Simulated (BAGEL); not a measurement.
**CF (SMILES [C]F) at UHF/6-31G(d) (density fitting with cc-pvqz-jkfit, spherical functions)**

What is the vertical doublet–quartet gap of CF at UHF/6-31G* (density fitting with cc-pvqz-jkfit, spherical functions)? 

Program for the calculation: BAGEL 1.2.2.

1 further run of the same task is left out (set aside as unsound or not needed).

## 1. The structure to begin with

CF has 2 atoms, charge 0, and is taken as a doublet. SMILES: `[C]F`. Geometry: relaxed at PBE0-D4/def2-TZVP.

Bond lengths: C1–F2 1.268 Å.

## 2. The energy at UHF/6-31G(d) (density fitting with cc-pvqz-jkfit, spherical functions)

The input, input.json:

```json
{ "bagel": [

{
  "title": "molecule",
  "basis": "6-31gs.json",
  "df_basis": "cc-pvqz-jkfit",
  "angstrom": true,
  "geometry": [
    { "atom": "C", "xyz": [       0.000000,       0.000000,       0.003080 ] },
    { "atom": "F", "xyz": [       0.000000,       0.000000,       1.271320 ] }
  ]
},

{ "title": "uhf", "nopen": 1 },

{ "title": "print", "file": "orbitals.molden", "orbitals": true }

]}
```

The basis set 6-31G* is read from a file made from the Basis Set Exchange's data (not shown).

Command:

```console
BAGEL_NUM_THREADS=1 BAGEL input.json > input.out
```

Standard output:

```text
* using 1 threads per process

  ===============================================================
  ===============================================================

  *** Geometry ***

  { "atom" : "C", "xyz" : [      0.000000,      0.000000,      0.005820 ] },
  { "atom" : "F", "xyz" : [      0.000000,      0.000000,      2.402447 ] },

  Number of auxiliary basis functions:      212

  Since a DF basis is specified, we compute 2- and 3-index integrals:
    o Being stored without compression. Storage requirement is 0.001 GB

  Number of basis functions:       28
  Number of electrons      :       15

    * METHOD: MOLECULE                             0.02

  *** Open-shell HF ***

  === Nuclear Repulsion ===
    22.5316733238

      * DIIS with orbital gradients will be used.

  === UHF iteration (6-31gs.json) ===
      0       -137.09412812          0.06621138           0.00
      1       -137.13863545          0.04773781           0.00
      2       -137.15611504          0.03078521           0.00
      3       -137.16876883          0.00168014           0.00
      4       -137.16908192          0.00040382           0.00
      5       -137.16910629          0.00012628           0.00
      6       -137.16911036          0.00002374           0.00
      7       -137.16911065          0.00001126           0.00
      8       -137.16911075          0.00000287           0.00
      9       -137.16911076          0.00000076           0.00
     10       -137.16911076          0.00000038           0.00
     11       -137.16911076          0.00000007           0.00
     12       -137.16911076          0.00000003           0.00
     13       -137.16911076          0.00000001           0.00
     14       -137.16911076          0.00000001           0.00
    * SCF iteration converged.

    * S^2 (UHF) is 0.7584

    * Permanent dipole moment:
           (   -0.000000,    -0.000000,    -0.158749) a.u.

    * METHOD: UHF                                  0.09

    * METHOD: PRINT                                0.00

  ===============================================================
```

Wall time 0.24 s (1 thread of Arm Neoverse V1, shared host).

## 3. The quartet at the same level

The input, input.json:

```json
{ "bagel" : [

{
  "title" : "molecule",
  "basis" : "6-31gs.json",
  "df_basis" : "cc-pvqz-jkfit",
  "angstrom" : true,
  "geometry" : [
    { "atom" : "C", "xyz" : [    0.000000,    0.000000,    0.003080 ] },
    { "atom" : "F", "xyz" : [    0.000000,    0.000000,    1.271320 ] }
  ]
},
{ "title" : "uhf", "nopen" : 3 },
{ "title" : "print", "file" : "orbitals.molden", "orbitals" : true }

]}
```

The basis set 6-31G* is read from a file made from the Basis Set Exchange's data (not shown).

Command:

```console
BAGEL_NUM_THREADS=1 BAGEL input.json > input.out
```

Standard output:

```text
* using 1 threads per process

  ===============================================================
  ===============================================================

  *** Geometry ***

  { "atom" : "C", "xyz" : [      0.000000,      0.000000,      0.005820 ] },
  { "atom" : "F", "xyz" : [      0.000000,      0.000000,      2.402447 ] },

  Number of auxiliary basis functions:      212

  Since a DF basis is specified, we compute 2- and 3-index integrals:
    o Being stored without compression. Storage requirement is 0.001 GB

  Number of basis functions:       28
  Number of electrons      :       15

    * METHOD: MOLECULE                             0.02

  *** Open-shell HF ***

  === Nuclear Repulsion ===
    22.5316733238

      * DIIS with orbital gradients will be used.

  === UHF iteration (6-31gs.json) ===
      0       -137.00051033          0.05140421           0.00
      1       -137.06184556          0.03239447           0.00
      2       -137.07694241          0.01897386           0.00
      3       -137.08302399          0.00372838           0.00
      4       -137.08439107          0.00077247           0.00
      5       -137.08452182          0.00024221           0.00
      6       -137.08455779          0.00007303           0.00
      7       -137.08456275          0.00004252           0.01
      8       -137.08456436          0.00001881           0.00
      9       -137.08456444          0.00000377           0.00
     10       -137.08456445          0.00000075           0.00
     11       -137.08456445          0.00000015           0.00
     12       -137.08456445          0.00000004           0.00
     13       -137.08456445          0.00000001           0.00
     14       -137.08456445          0.00000000           0.00
    * SCF iteration converged.

    * S^2 (UHF) is 3.7549

    * Permanent dipole moment:
           (    0.000000,     0.000000,     0.423676) a.u.

    * METHOD: UHF                                  0.09

    * METHOD: PRINT                                0.00

  ===============================================================
```

Wall time 0.24 s (1 thread of Arm Neoverse V1, shared host).

## 4. What came out

Level: UHF/6-31G* (density fitting with cc-pvqz-jkfit, spherical functions).

```
                                        quantity          value
                           doublet: total energy  -137.16911 Eh
                          doublet: dipole moment         0.40 D
                                   doublet: ⟨S²⟩          0.758
                           quartet: total energy  -137.08456 Eh
                          quartet: dipole moment         1.08 D
                                   quartet: ⟨S²⟩          3.755
vertical energy of the quartet above the doublet       2.301 eV
```

What this shows: At this shape the quartet lies 2.30 eV (53 kcal/mol) above the doublet.
